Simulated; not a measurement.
in.yaml

```yaml
crystal:
  periodic: [false, false, false]
  atoms:
    - {symbol: B, position_ang: [0.000000, 0.000000, 0.000000]}
    - {symbol: N, position_ang: [0.000000, 0.000000, 3.407000]}
basis:
  gaussian: {orbitals: 6-31G}
magnetization: {spin_polarized: true, initial_magnetization: 0}
correlation: {method: ccsdtq, electrons: outside_noble_gas}
```

```sh
$ dft run in.yaml --threads 1 --pin off --events-out ev --progress --plain --max-ram 2393MiB
```

Log:

```
393 factors; integrals over basis functions are off by at most 3.5e-8 eV
mean field evaluation 1: about -2137.1897 eV, gradient 1.5e1 eV
mean field evaluation 2: about -2137.1900 eV, gradient 1.5e1 eV
mean field evaluation 4: about -2139.1908 eV, gradient 4.9e0 eV
mean field evaluation 8: about -2140.0015 eV, gradient 1.8e-1 eV
mean field evaluation 16: about -2140.3118 eV, gradient 2.0e0 eV
mean field evaluation 32: about -2145.1230 eV, gradient 2.3e-5 eV
mean field evaluation 64: about -2145.0081 eV, gradient 3.0e-6 eV
mean field evaluation 96: about -2140.0008 eV, gradient 6.2e-6 eV
mean field evaluation 128: about -2145.1036 eV, gradient 5.3e-2 eV
mean field evaluation 160: about -2145.1230 eV, gradient 2.6e-6 eV
...
cycle  96  -4.07280477 eV  change   -3.2e-9 eV  update   2.1e-5
cycle  97  -4.07280477 eV  change    2.3e-9 eV  update   7.7e-6
cycle  98  -4.07280477 eV  change  -3.4e-10 eV  update   6.4e-6
cycle  99  -4.07280477 eV  change   -2.4e-9 eV  update   1.6e-6
cycle 100  -4.07280478 eV  change   -4.5e-9 eV  update   1.2e-6
cycle 101  -4.07280478 eV  change   -8.2e-9 eV  update   4.3e-6
cycle 102  -4.07280479 eV  change   -9.2e-9 eV  update   1.7e-6
cycle 103  -4.07280480 eV  change   -1.9e-9 eV  update   2.3e-6
cycle 104  -4.07280480 eV  change   -4.4e-9 eV  update   1.4e-6
cycle 105  -4.07280481 eV  change   -6.5e-9 eV  update   6.2e-7
WARN: the results are in doubt because among natural orbitals full CI differs from the method by +2.861 eV
WARN: the results are in doubt because a second pair is broken (0.99)
Total energy: -2149.19031961 eV, -78.9812874721 hartree
In doubt: a second pair is broken (0.99)
In doubt: among natural orbitals full CI differs from the method by +2.861 eV
```

Ran on 1 thread of Arm Neoverse V2, shared host: 3.2 min wall, 0.23 GiB peak host memory.
